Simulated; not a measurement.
Results of rVV10 (plane waves, PAW) for PbCl₂ (Pnma, No. 62).

Run with plane-wave cutoff 520 eV, 8×6×4 k mesh (along the axes of the cell as run), Fermi–Dirac smearing 0.01 eV, scalar-relativistic PAW data made under PBE.

Energies at three volumes about the minimum:

| V (Å³/atom) | E − E_lowest (meV/atom) |
|---|---|
| 26.077 | 1.13 |
| 26.609 | 0.00 |
| 27.141 | 1.05 |

Question: Fit a parabola by hand: where is the minimum, and what is the bulk modulus?

Answer: Slopes: (0.00 − 1.13)/(26.609 − 26.077) = -2.124 and (1.05 − 0.00)/(27.141 − 26.609) = 1.974 meV/Å³. Curvature E″ = 2 × (1.974 − (-2.124))/(27.141 − 26.077) = 7.703 meV/Å⁶. From the middle of the first interval, the slope vanishes at V0 = 26.3430 − (-2.124)/7.703 = 26.619 Å³/atom. B = V0 E″ = 26.619 × 7.703 meV/Å³ × 0.1602 GPa per meV/Å³ = 32.9 GPa. The full Birch–Murnaghan fit to all volumes gives V0 = 26.605 Å³/atom and B0 = 32.7 GPa.

Shape and atoms are relaxed at each volume.

Note: the bulk modulus comes from volumes at which shape and atoms were relaxed.
